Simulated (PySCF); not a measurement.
Isomers of C4H6O2.

All values: CAM-B3LYP/def2-SVPD (PySCF) at PBE0-D3(BJ)/def2-SVP geometries, gas phase, one conformer each. Core orbitals are frozen in the response; Δα² is half the sum of the squared differences of the principal polarisabilities. Dipoles and anisotropies that the point group forbids are given as zero.

Question: Rank by vertical ionisation energy (ΔSCF), highest first.
A. `[CH2:1]=[CH:2][C:3](=[O:4])[O:5][CH3:6]` with C1–C2–C3–O4 -1°, C2–C3–O5–C6 180°
B. `[CH3:1][C:2](=[O:3])[C:4]([CH3:5])=[O:6]` with C1–C2–C4–C5 180° (2,3-butanedione)
C. `[CH3:1]/[CH:2]=[CH:3]/[C:4](=[O:5])[OH:6]` with C2–C3–C4–O5 180°, C3–C4–O6–H 180° (trans-2-butenoic acid)
D. `[CH3:1][CH2:2][C:3](=[O:4])[CH:5]=[O:6]` with C1–C2–C3–O4 1°, C2–C3–C5–O6 0°
E. `C[C@H]1CC(=O)O1` (beta-butyrolactone)
F. `[O:1]=[C:2]1[CH2:3][CH2:4][CH2:5][O:6]1` with O1–C2–C3–C4 -163°, C2–C3–C4–C5 -29°, C3–C4–C5–O6 31°, C4–C5–O6–C2 -22° (gamma-butyrolactone)

Answer: E (10.67 eV), A (10.55 eV), F (10.41 eV), C (10.20 eV), D (10.06 eV), B (9.73 eV).

Question: Rank by HOMO–LUMO gap, lowest first.
A. `[O:1]=[C:2]1[CH2:3][CH2:4][CH2:5][O:6]1` with O1–C2–C3–C4 -163°, C2–C3–C4–C5 -29°, C3–C4–C5–O6 31°, C4–C5–O6–C2 -22° (gamma-butyrolactone)
B. `[CH2:1]=[CH:2][C:3](=[O:4])[O:5][CH3:6]` with C1–C2–C3–O4 -1°, C2–C3–O5–C6 180°
C. beta-butyrolactone (`C[C@H]1CC(=O)O1`)
D. `[CH2:1]=[C:2]([CH3:3])[C:4](=[O:5])[OH:6]` with C1–C2–C4–O5 180°, C2–C4–O6–H 180° (methacrylic acid)
E. `[CH3:1][C:2](=[O:3])[C:4]([CH3:5])=[O:6]` with C1–C2–C4–C5 180°

Answer: E (7.44 eV), D (9.00 eV), B (9.34 eV), A (10.44 eV), C (10.73 eV).

Question: Rank by mean static polarisability, highest first.
A. `[CH3:1][CH2:2][C:3](=[O:4])[CH:5]=[O:6]` with C1–C2–C3–O4 1°, C2–C3–C5–O6 0°
B. `[CH3:1]/[CH:2]=[CH:3]/[C:4](=[O:5])[OH:6]` with C2–C3–C4–O5 180°, C3–C4–O6–H 180° (trans-2-butenoic acid)
C. `[CH2:1]=[C:2]([CH3:3])[C:4](=[O:5])[OH:6]` with C1–C2–C4–O5 180°, C2–C4–O6–H 180°
D. `[O:1]=[C:2]1[CH2:3][CH2:4][CH2:5][O:6]1` with O1–C2–C3–C4 -163°, C2–C3–C4–C5 -29°, C3–C4–C5–O6 31°, C4–C5–O6–C2 -22° (gamma-butyrolactone)

Answer: B (8.82 Å³), C (8.48 Å³), A (8.01 Å³), D (7.66 Å³).

All values together:

```tsv
SMILES	μ (D)	HOMO (eV)	LUMO (eV)	α (Å³)	Δα (Å³)	ΔSCF removal energy (eV)
O=C1CCCO1	4.85	-9.44	1.00	7.66	2.47	10.41
CCC(=O)C=O	1.14	-9.03	-1.60	8.01	3.00	10.06
C=C(C)C(=O)O	1.82	-9.32	-0.32	8.48	4.28	10.21
C[C@H]1CC(=O)O1	4.70	-9.68	1.05	7.80	2.74	10.67
C/C=C/C(=O)O	2.97	-9.32	-0.22	8.82	5.78	10.20
CC(=O)C(C)=O	0.00	-8.76	-1.32	7.98	2.98	9.73
C=CC(=O)OC	1.63	-9.65	-0.31	8.52	5.10	10.55
C=COC(C)=O	1.92	-8.75	0.59	8.69	5.16	9.69
```

Conformers: `[O:1]=[C:2]1[CH2:3][CH2:4][CH2:5][O:6]1` with O1–C2–C3–C4 -163°, C2–C3–C4–C5 -29°, C3–C4–C5–O6 31°, C4–C5–O6–C2 -22°; `[CH3:1][CH2:2][C:3](=[O:4])[CH:5]=[O:6]` with C1–C2–C3–O4 1°, C2–C3–C5–O6 0°; `[CH2:1]=[C:2]([CH3:3])[C:4](=[O:5])[OH:6]` with C1–C2–C4–O5 180°, C2–C4–O6–H 180°; `[CH3:1]/[CH:2]=[CH:3]/[C:4](=[O:5])[OH:6]` with C2–C3–C4–O5 180°, C3–C4–O6–H 180°; `[CH3:1][C:2](=[O:3])[C:4]([CH3:5])=[O:6]` with C1–C2–C4–C5 180°; `[CH2:1]=[CH:2][C:3](=[O:4])[O:5][CH3:6]` with C1–C2–C3–O4 -1°, C2–C3–O5–C6 180°; `[CH2:1]=[CH:2][O:3][C:4]([CH3:5])=[O:6]` with C1–C2–O3–C4 -179°, C2–O3–C4–C5 180°.

Q: By how much does the ΔSCF value exceed −ε(HOMO) over the species that have both?

A: By 0.88 to 1.02 eV, 0.95 eV on average, over 8 species.

Timing: 8 timed runs behind this (TDDFT CAM-B3LYP/def2-SVPD; inputs of 12 atoms) needed 56 s to 2.5 min of wall time each (median 80 s), on one thread of various Arm Neoverse and Intel Xeon processors (where recorded). Some hosts were shared, so the times are rough.
